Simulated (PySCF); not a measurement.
**BSiH3 (SMILES B[SiH]) at 6 levels**

Wanted: a comparison of 6 runs (U-r2SCAN/STO-3G, USVWN5/STO-3G, UMP2/STO-3G, UCCSDT/STO-3G, UCISD/STO-3G, FCI/STO-3G) of BSiH3. 

Program for the calculation: PySCF 2.14.0.

8 further runs of the same task are left out: 8 set aside as unsound or not needed.

## 1. The molecule

The species is BSiH3 (5 atoms), meant as a triplet with charge 0. SMILES: `B[SiH]`. The B1–H4 distance was set to 1.764 Å, away from the relaxed value. At this shape a bond of the SMILES string is far longer than usual.

Bond lengths: B1–Si2 1.878 Å, B1–H3 1.179 Å, Si2–H5 1.476 Å. Angles: B1–Si2–H5 134.9°, Si2–B1–H3 120.6°. A long bond or contact: B1–H4 1.764 Å.

## 2. A single-point energy at U-r2SCAN/STO-3G (run 1)

input.py reads:

```python
from pyscf import gto, dft

system = gto.M(
    atom='''
B   -0.441908  -0.172345   0.184984
Si   0.525602   1.365275  -0.292126
H   -1.538868  -0.084925   0.607834
H    0.263590  -1.779740   0.010050
H    0.250862   2.815025  -0.277486
''',
    basis='sto-3g',
    spin=2,
    verbose=4,
    max_memory=1860,
)

mf = dft.UKS(system, xc='r2scan')
mf.grids.level = 5
mf.conv_tol = 1e-10
mf.kernel()
if not mf.converged:
    mf = mf.newton().run(mf.mo_coeff, mf.mo_occ)

energy = mf.e_tot
print('Final energy', energy)
```

On the command line:

```bash
$ OMP_NUM_THREADS=1 python input.py
```

The log of the run:

```text
PySCF version 2.14.0

[INPUT] num. atoms = 5
[INPUT] num. electrons = 22
[INPUT] charge = 0
[INPUT] spin (= nelec alpha-beta = 2S) = 2
[INPUT] symmetry False subgroup None
[INPUT] Mole.unit = angstrom
[INPUT] Symbol           X                Y                Z      unit          X                Y                Z       unit  Magmom
[INPUT]  1 B     -0.441908000000  -0.172345000000   0.184984000000 AA   -0.835085092254  -0.325684848938   0.349569097427 Bohr   0.0
[INPUT]  2 Si     0.525602000000   1.365275000000  -0.292126000000 AA    0.993243830524   2.579995834716  -0.552038133865 Bohr   0.0
[INPUT]  3 H     -1.538868000000  -0.084925000000   0.607834000000 AA   -2.908039061857  -0.160484991129   1.148639789199 Bohr   0.0
[INPUT]  4 H      0.263590000000  -1.779740000000   0.010050000000 AA    0.498112909174  -3.363221172933   0.018991747552 Bohr   0.0
[INPUT]  5 H      0.250862000000   2.815025000000  -0.277486000000 AA    0.474060475061   5.319626283804  -0.524372543401 Bohr   0.0

[... 44 lines left out ...]
WARN: HOMO -0.116662015472544 >= LUMO -0.138392041930037
[... 50 lines left out ...]
converged SCF energy = -312.188584887647  <S^2> = 2.0078372  2S+1 = 3.0052203
Final energy -312.1885848876472
```

Wall time 6.6 s (1 thread of Arm Neoverse V1, shared host); peak memory 0.21 GiB.

## 3. The energy at USVWN5/STO-3G (run 2)

input.xyz reads:

```xyz
5
BH3Si
B     -0.441908    -0.172345     0.184984
Si     0.525602     1.365275    -0.292126
H     -1.538868    -0.084925     0.607834
H      0.263590    -1.779740     0.010050
H      0.250862     2.815025    -0.277486
```

run.py reads:

```python
from pyscf import gto, dft

system = gto.M(
    atom='input.xyz',
    spin=2,
    basis='sto-3g',
    max_memory=1860,
    verbose=3,
)

calc0 = dft.UKS(system)
calc0.xc = 'svwn'
calc0.grids.level = 5
calc0.conv_tol = 1e-10
calc0.kernel()
if not calc0.converged:
    calc0 = calc0.newton().run(calc0.mo_coeff, calc0.mo_occ)

etot = calc0.e_tot
print('E = %.10f Eh' % etot)
```

On the command line:

```bash
$ OMP_NUM_THREADS=1 python run.py
```

The log of the run:

```text
WARN: HOMO -0.116829218422839 >= LUMO -0.143878022529789

converged SCF energy = -310.720845820594  <S^2> = 2.0026483  2S+1 = 3.001765
E = -310.7208458206 Eh
```

It took 2.5 s on 1 thread of Arm Neoverse V1, shared host; peak memory 0.14 GiB.

Runs 3 to 5 aren't shown in full; the table further down has their settings and results.

## 4. The energy at FCI/STO-3G (run 6)

input.py reads:

```python
from pyscf import gto, mcscf

mol = gto.M(
    atom='''
B     -0.835085    -0.325685     0.349569
Si     0.993244     2.579996    -0.552038
H     -2.908039    -0.160485     1.148640
H      0.498113    -3.363221     0.018992
H      0.474060     5.319626    -0.524373
''',
    max_memory=1860,
    unit='bohr',
    verbose=3,
    basis='sto-3g',
    spin=2,
)

mf = mol.ROHF()
mf.conv_tol = 1e-10
mf.kernel()
if not mf.converged:
    mf = mf.newton().run(mf.mo_coeff, mf.mo_occ)

cas = mcscf.CASCI(mf, mf.mo_coeff.shape[-1] - 6, (mol.nelec[0] - 6, mol.nelec[1] - 6))  # full CI above the frozen core
cas.fix_spin_(ss=2.0)
cas.kernel()
e_tot = cas.e_tot
print('E = %.10f Eh' % e_tot)
```

On the command line:

```bash
$ OMP_NUM_THREADS=1 python input.py
```

The log of the run:

```text
converged SCF energy = -311.47555155732
CASCI E = -311.593619016453  E(CI) = -17.3822543584220  S^2 = 2.0000000
E = -311.5936190165 Eh
```

Wall time 3.6 s (1 thread of Arm Neoverse V1, shared host); peak memory 0.15 GiB.

## 5. All runs side by side

```
run            level  integration grid  frozen core orbitals  energy (Eh)  dipole moment (D) of the reference  HOMO energy (eV)  LUMO energy (eV)  wall time
  1  U-r2SCAN/STO-3G                 5                     –  -312.188585                                2.29             -2.69             -0.18      6.6 s
  2    USVWN5/STO-3G                 5                     –  -310.720846                                2.20             -2.04             -0.97      2.5 s
  3      UMP2/STO-3G                 –                     6  -311.546616                                1.51             -5.80              5.85      0.8 s
  4    UCCSDT/STO-3G                 –                     6  -311.593571                                1.51             -5.80              5.85      1.7 s
  5     UCISD/STO-3G                 –                     6  -311.582545                                1.51             -5.80              5.85     0.76 s
  6       FCI/STO-3G                 –                     6  -311.593619                                1.55                 –                 –      3.6 s
```

## 6. Results

| quantity | value |
| --- | --- |
| run 6: total energy | -311.59362 Eh |
| run 6: dipole moment (Hartree–Fock density) | 1.55 D |
| run 6: correlation energy (6 core orbitals frozen) | -118.1 mEh |

Against full CI in this basis: UMP2 +47.0 mEh; UCCSDT +0.0 mEh; UCISD +11.1 mEh. Totals of different functionals can't be ranked against each other. In runs 1, 2, 3, 4, 5, 6 the basis is minimal, so the values are rough. Spin contamination of the reference: run 3 ⟨S²⟩ = 2.16, run 4 ⟨S²⟩ = 2.16, run 5 ⟨S²⟩ = 2.16. All runs together took 16 s, the longest 6.6 s.
